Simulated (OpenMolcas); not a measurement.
# H2O+ (SMILES [OH2+]), step by step

Wanted: a single-point energy (UHF/6-31G), then the energy (CASSCF(3,3)/6-31G), then a single-point energy (CASPT2(3,3)/6-31G), then the energy (SC-NEVPT2(3,3)/6-31G), then the energy (MRCI(3,3)/6-31G) of H2O+. 

The calculation is run with OpenMolcas 26.06.

## 1. The structure to begin with

The species is H2O+ (3 atoms), meant as a doublet with charge +1. SMILES: `[OH2+]`. The O1–H3 distance was set to 1.758 Å, away from the relaxed value. At this shape a bond of the SMILES string is far longer than usual.

Bond lengths: O1–H2 1.005 Å.

## 2. A single-point energy at UHF/6-31G (run 1)

step1.inp reads:

```
>>> EXPORT MOLCAS_PRINT=2

&GATEWAY
 BasLib
 $CurrDir
 Coord
 3
 angstrom
 O       -0.276811       0.919783      -0.043766
 H        0.470939       1.407653       0.416564
 H       -0.232290      -0.828700      -0.220940
 Basis
 6-31G
 Group
 NoSym

&SEWARD

&SCF
 UHF
 Charge
 1
 Spin
 2
 Scramble
 0.25
 PrOrbitals
 1 1
```

The basis set 6-31G is read from a file made from the Basis Set Exchange's data (not shown).

Started as:

```
$ export MOLCAS_MEM=1860
$ pymolcas step1.inp > step1.log
```

Log:

```text
--- Start Module: gateway ---
[...]
--- Stop Module: gateway /rc=_RC_ALL_IS_WELL_ ---
--- Start Module: seward ---
[...]
      Basis functions           13
--- Stop Module: seward /rc=_RC_ALL_IS_WELL_ ---
--- Start Module: scf ---
[...]
       Convergence after  24 Iterations
[...]
::    Total SCF energy                                -75.4794585054
[...]
      Total spin, S                                     0.6717630522
[...]
      Total electronic charge=    9.000000
      Total            charge=    1.000000
[...]
      Dipole Moment (debye):
      Origin of the operator (angstrom)=   -0.2325    0.8492   -0.0279
                   X=  2.0142E+00               Y= -2.4837E+00               Z=  8.0284E-01           Total=  3.2970E+00
      Center of Charge (angstrom)
[...]
--- Stop Module: scf /rc=_RC_ALL_IS_WELL_ ---
[...]
```

Wall time 1.9 s (1 thread of Arm Neoverse V1, shared host); peak memory 0.37 GiB.

## 3. A single-point energy at CASSCF(3,3)/6-31G (run 2)

step2.inp reads:

```
>>> EXPORT MOLCAS_PRINT=2

&GATEWAY
 BasLib = $CurrDir
 Coord
 3
 angstrom
 O       -0.276811       0.919783      -0.043766
 H        0.470939       1.407653       0.416564
 H       -0.232290      -0.828700      -0.220940
 Basis = 6-31G
 Group = NoSym

&SEWARD

&RASSCF
 FileOrb = $CurrDir/step1.UnaOrb
 Spin = 2
 Nactel = 3 0 0
 Inactive = 3
 Ras2 = 3
 OrbListing = Nothing
```

The basis set 6-31G is read from a file made from the Basis Set Exchange's data (not shown).

Started as:

```
$ export MOLCAS_MEM=1860
$ pymolcas step2.inp > step2.log
```

Log:

```text
--- Start Module: gateway ---
[...]
--- Stop Module: gateway /rc=_RC_ALL_IS_WELL_ ---
--- Start Module: seward ---
[...]
      Basis functions           13
--- Stop Module: seward /rc=_RC_ALL_IS_WELL_ ---
--- Start Module: rasscf ---
[...]
      Number of active orbitals                  3
[...]
      Spin quantum number                      0.5
[...]
      Active orbitals                            3
[...]
      Number of CSFs                             8
[...]
      Number of root(s) required                 1
[...]
      Convergence after 15 iterations
[...]
      printout of CI-coefficients larger than  0.05 for root  1
      energy=     -75.506538
      conf/sym  111     Coeff  Weight
             1  2u0  -0.96702 0.93512
             4  udu  -0.10876 0.01183
             6  uud  -0.06279 0.00394
             8  0u2  -0.22160 0.04911
      Natural orbitals and occupation numbers for root  1
      sym 1:   1.886017   1.000000   0.113983
      ************************************************************************************************************************
      *                                                    Final results                                                     *
[...]
::    RASSCF root number  1 Total energy:    -75.50653806
[...]
      Total electronic charge=    9.000000
      Total            charge=    1.000000
[...]
      Dipole Moment (debye):
      Origin of the operator (angstrom)=   -0.2325    0.8492   -0.0279
                   X=  2.0247E+00               Y= -2.6435E+00               Z=  7.9015E-01           Total=  3.4222E+00
      Center of Charge (angstrom)
[...]
--- Stop Module: rasscf /rc=_RC_ALL_IS_WELL_ ---
[...]
```

Run time: 1.9 s. Hardware: 1 thread of Arm Neoverse V1, shared host; peak memory 0.37 GiB.

## 4. A single-point energy at CASPT2(3,3)/6-31G (run 3)

step3.inp reads:

```
* H2O CASPT2

&gateway
  baslib
  $CurrDir
  coord
  3
  angstrom
  O       -0.276811       0.919783      -0.043766
  H        0.470939       1.407653       0.416564
  H       -0.232290      -0.828700      -0.220940
  basis
  6-31G
  group
  NoSym

&seward

&rasscf
  fileorb
  $CurrDir/step2.RasOrb
  spin
  2
  nactel
  3 0 0
  inactive
  3
  ras2
  3
  orblisting
  Nothing

&caspt2
  imaginary
  0.1
  frozen
  1
```

The basis set 6-31G is read from a file made from the Basis Set Exchange's data (not shown).

Started as:

```
$ export MOLCAS_MEM=1860
$ pymolcas step3.inp > step3.log
```

Log:

```text
--- Start Module: gateway ---
[...]
--- Stop Module: gateway /rc=_RC_ALL_IS_WELL_ ---
[...]
      Basis functions           13
[...]
--- Start Module: rasscf ---
[...]
      Number of active orbitals                  3
[...]
      Spin quantum number                      0.5
[...]
      Active orbitals                            3
[...]
      Number of CSFs                             8
[...]
      Number of root(s) required                 1
[...]
      Convergence after  4 iterations
[...]
      printout of CI-coefficients larger than  0.05 for root  1
      energy=     -75.506538
      conf/sym  111     Coeff  Weight
             1  2u0  -0.96702 0.93513
             4  udu  -0.10875 0.01183
             6  uud  -0.06279 0.00394
             8  0u2  -0.22158 0.04910
      Natural orbitals and occupation numbers for root  1
      sym 1:   1.886030   1.000000   0.113970
      ************************************************************************************************************************
      *                                                    Final results                                                     *
[...]
::    RASSCF root number  1 Total energy:    -75.50653807
[...]
      Total electronic charge=    9.000000
      Total            charge=    1.000000
[...]
      Dipole Moment (debye):
      Origin of the operator (angstrom)=   -0.2325    0.8492   -0.0279
                   X=  2.0246E+00               Y= -2.6439E+00               Z=  7.9007E-01           Total=  3.4225E+00
      Center of Charge (angstrom)
[...]
--- Stop Module: rasscf /rc=_RC_ALL_IS_WELL_ ---
--- Start Module: caspt2 ---
[...]
 ###    WARNING: User changed nr of frozen orbitals.                         ###
 ###############################################################################
[...]
      E2 (Variational):          -0.0781181290
      Total energy:             -75.5846561946
[...]
      Reference weight:           0.97603
[...]
::    CASPT2 Root  1     Total energy:    -75.58465619
[...]
--- Stop Module: caspt2 /rc=_RC_ALL_IS_WELL_ ---
[...]
```

It took 1.8 s on 1 thread of Arm Neoverse V1, shared host; peak memory 0.37 GiB.

## 5. The energy at SC-NEVPT2(3,3)/6-31G (run 4)

step4.input reads:

```
* H2O NEVPT2
>>> EXPORT MOLCAS_PRINT=2

&GATEWAY
  BasLib = $CurrDir
  Coord
  3
  angstrom
  O       -0.276811       0.919783      -0.043766
  H        0.470939       1.407653       0.416564
  H       -0.232290      -0.828700      -0.220940
  Basis = 6-31G
  Group = NoSym

&SEWARD

&RASSCF
  FileOrb = $CurrDir/step2.RasOrb
  Spin = 2
  Nactel = 3 0 0
  Inactive = 3
  Ras2 = 3
  OrbListing = Nothing

&CASPT2
  SC-NEVPT2
  Frozen = 1
```

The basis set 6-31G is read from a file made from the Basis Set Exchange's data (not shown).

Started as:

```
$ export MOLCAS_MEM=1860
$ pymolcas step4.input > step4.log
```

Log:

```text
--- Start Module: gateway ---
[...]
--- Stop Module: gateway /rc=_RC_ALL_IS_WELL_ ---
[...]
      Basis functions           13
[...]
--- Start Module: rasscf ---
[...]
      Number of active orbitals                  3
[...]
      Spin quantum number                      0.5
[...]
      Active orbitals                            3
[...]
      Number of CSFs                             8
[...]
      Number of root(s) required                 1
[...]
      Convergence after  4 iterations
[...]
      printout of CI-coefficients larger than  0.05 for root  1
      energy=     -75.506538
      conf/sym  111     Coeff  Weight
             1  2u0  -0.96702 0.93513
             4  udu  -0.10875 0.01183
             6  uud  -0.06279 0.00394
             8  0u2  -0.22158 0.04910
      Natural orbitals and occupation numbers for root  1
      sym 1:   1.886030   1.000000   0.113970
      ************************************************************************************************************************
      *                                                    Final results                                                     *
[...]
::    RASSCF root number  1 Total energy:    -75.50653807
[...]
      Total electronic charge=    9.000000
      Total            charge=    1.000000
[...]
      Dipole Moment (debye):
      Origin of the operator (angstrom)=   -0.2325    0.8492   -0.0279
                   X=  2.0246E+00               Y= -2.6439E+00               Z=  7.9007E-01           Total=  3.4225E+00
      Center of Charge (angstrom)
[...]
--- Stop Module: rasscf /rc=_RC_ALL_IS_WELL_ ---
--- Start Module: caspt2 ---
[...]
 ###    WARNING: User changed nr of frozen orbitals.                         ###
 ###############################################################################
[...]
      E2 (Variational):          -0.0799960945
[...]
      E2 (Variational):          -0.0794715391
      Total energy:             -75.5860096047
[...]
      Reference weight:           0.97469
[...]
::    SC-NEVPT2 Root  1     Total energy:    -75.58600960
[...]
--- Stop Module: caspt2 /rc=_RC_ALL_IS_WELL_ ---
[...]
```

It took 1.8 s on 1 thread of Arm Neoverse V1, shared host; peak memory 0.37 GiB.

## 6. A single-point energy at MRCI(3,3)/6-31G (run 5)

step5.input reads:

```
* H2O MRCI
>>> EXPORT MOLCAS_PRINT=2
&GATEWAY
BasLib=$CurrDir
Coord
3
angstrom
O       -0.276811       0.919783      -0.043766
H        0.470939       1.407653       0.416564
H       -0.232290      -0.828700      -0.220940
Basis=6-31G
Group=NoSym
&SEWARD
&RASSCF
FileOrb=$CurrDir/step2.RasOrb
Spin=2
Nactel=3 0 0
Inactive=3
Ras2=3
OrbListing=Nothing
&MOTRA
LumOrb
Frozen=1
&GUGA
Electrons=7
Spin=2
Inactive=2
Active=3
CIAll=1
&MRCI
SDCI
```

The basis set 6-31G is read from a file made from the Basis Set Exchange's data (not shown).

Started as:

```
$ export MOLCAS_MEM=1860
$ pymolcas step5.input > step5.log
```

Log:

```text
--- Start Module: gateway ---
[...]
--- Stop Module: gateway /rc=_RC_ALL_IS_WELL_ ---
[...]
      Basis functions           13
[...]
      Number of active orbitals                  3
[...]
      Spin quantum number                      0.5
[...]
      Active orbitals                            3
[...]
      Number of CSFs                             8
[...]
      Number of root(s) required                 1
[...]
      Convergence after  4 iterations
[...]
      printout of CI-coefficients larger than  0.05 for root  1
      energy=     -75.506538
      conf/sym  111     Coeff  Weight
             1  2u0  -0.96702 0.93513
             4  udu  -0.10875 0.01183
             6  uud  -0.06279 0.00394
             8  0u2  -0.22158 0.04910
      Natural orbitals and occupation numbers for root  1
      sym 1:   1.886030   1.000000   0.113970
      ************************************************************************************************************************
      *                                                    Final results                                                     *
[...]
::    RASSCF root number  1 Total energy:    -75.50653807
[...]
      Dipole Moment (debye):
      Origin of the operator (angstrom)=   -0.2325    0.8492   -0.0279
                   X=  2.0246E+00               Y= -2.6439E+00               Z=  7.9007E-01           Total=  3.4225E+00
      Center of Charge (angstrom)
[...]
      *** WARNING: Default frozen orbitals is overwritten by user input.
      *** Default values:   1
[...]
--- Start Module: guga ---
[...]
--- Stop Module: guga /rc=_RC_ALL_IS_WELL_ ---
--- Start Module: mrci ---
[...]
       (But an ACPF correction will be computed)
       USE THE DEFAULT ACPF G-VALUE GFAC=  0.28571428571428570
[...]
                      CI ENERGY:   -75.59278563
[...]
                ACPF CORRECTION:    -0.00201928
[...]
      Total electronic charge=    9.000000
      Total            charge=    1.000000
[...]
     ACPF CORRECTION:     -0.00201928
[...]
  CI State   1     Total energy:    -75.59278563     QDav:     -0.00285372     QACPF:     -0.00201928
[...]
--- Stop Module: mrci /rc=_RC_ALL_IS_WELL_ ---
[...]
```

Wall time 1.9 s (1 thread of Arm Neoverse V1, shared host); peak memory 0.37 GiB.

## 7. What came out

| quantity | value |
| --- | --- |
| run 1, UHF/6-31G: total energy | -75.47946 Eh |
| run 1, UHF/6-31G: HOMO energy (highest over α and β) | -21.83 eV |
| run 1, UHF/6-31G: LUMO energy (lowest over α and β) | -8.89 eV |
| run 1, UHF/6-31G: ⟨S²⟩ | 1.123 |
| run 2, CASSCF(3,3)/6-31G: total energy | -75.50654 Eh |
| run 3, CASPT2(3,3)/6-31G: total energy | -75.58466 Eh |
| run 4, SC-NEVPT2(3,3)/6-31G: total energy | -75.58601 Eh |
| run 5, MRCI(3,3)/6-31G: total energy | -75.59279 Eh |

In words: ⟨S²⟩ (run 1, UHF/6-31G) is 1.12 where a pure doublet has 0.75: the reference is spin-contaminated. Mulliken charges (run 2, CASSCF(3,3)/6-31G) run from -0.07 on O1 to +0.56 on H2; they depend strongly on the basis. Mulliken charges (run 4, SC-NEVPT2(3,3)/6-31G) of the CASSCF density run from -0.07 on O1 to +0.56 on H2.
